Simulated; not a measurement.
System: sum formula Si$_{2}$H$_{3}$F$_{2}$, net charge 0, doublet state. It need not be the lowest isomer of its formula. 
Coordinates optimised at B3LYP-D3(BJ)/def2-TZVP:
SMILES: F[SiH](F)[SiH2]
```xyz
7

F     -1.2098    -1.0208     0.8096
Si    -0.5018    -0.1722    -0.3449
F     -1.1839     1.2729    -0.3733
Si     1.7470     0.0865     0.2060
H     -0.8336    -0.8289    -1.6256
H      2.4836     0.9633    -0.7370
H      2.4591    -1.2032     0.3803
```
Charge 0, spin multiplicity 2.


Quantity: enthalpy of formation at 298 K (from the atomisation energy, B3LYP-D3(BJ)/def2-TZVP harmonic zero-point and thermal terms from the program, and the atoms' enthalpies of formation in the G2/97 table, which holds older values for B and Si; no spin-orbit terms, and no core term in the frozen-core levels), in eV. Correlated levels leave the core frozen unless marked. UHF or UKS for open shells. Spin-orbit coupling is left out. Non-relativistic. The coupled-cluster limit lacks core correlation, which all-electron functionals hold. Basis-set limits of correlation are two-point, X^-3; Hartree-Fock from the larger set.

| level | program | enthalpy of formation at 298 K (eV) | minus last row |
|---|---|---|---|
| BLYP-D3(BJ)/def2-TZVPD | unnamed code + dftd3 | -5.72 | 0.42 |
| r2SCAN-D4/def2-TZVPD | unnamed code + dftd4 | -6.06 | 0.08 |
| PBE0/6-31G* | unnamed code | -5.17 | 0.97 |
| r2SCAN0-D4/def2-TZVPD | unnamed code + dftd4 | -5.60 | 0.54 |
| r2SCAN0/def2-TZVPD | unnamed code | -5.56 | 0.58 |
| PBE-QIDH/def2-TZVPD | unnamed code | -5.52 | 0.62 |
| MP2/cc-pV(D+d)Z | unnamed code | -3.88 | 2.26 |
| MP2/def2-SVP | unnamed code | -4.31 | 1.83 |
| RI-MP2/cc-pV(Q+d)Z | unnamed code | -6.28 | -0.14 |
| SCS-MP2/aug-cc-pV(T+d)Z | unnamed code | -5.79 | 0.35 |
| CCSD/CBS(cc-pV(T+d)Z,cc-pV(Q+d)Z) | unnamed code | -5.78 | 0.36 |
| CCSD/CBS(def2-TZVPPD,def2-QZVPPD) | unnamed code | -5.73 | 0.41 |
| CCSD(T)/def2-SVP | unnamed code | -3.84 | 2.30 |
| CCSD(T)/def2-TZVPPD | unnamed code | -5.35 | 0.79 |
| CCSD(T)/CBS(aug-cc-pV(T+d)Z,aug-cc-pV(Q+d)Z) | unnamed code | -6.14 | 0.00 |
